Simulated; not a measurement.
Dissociation curve of FLi, triplet (an excited spin state: the ground state is a singlet).

Computed with full CI/cc-pVDZ, frozen core run with an electronic-structure code.

Question: Relative to R = 2.49 Å, what are the energies at R = 1.33, 1.44, 1.53, 1.86 Å?

Answer: 61.5 kcal/mol at 1.33 Å, 34.7 kcal/mol at 1.44 Å, 21.5 kcal/mol at 1.53 Å, 3.2 kcal/mol at 1.86 Å.
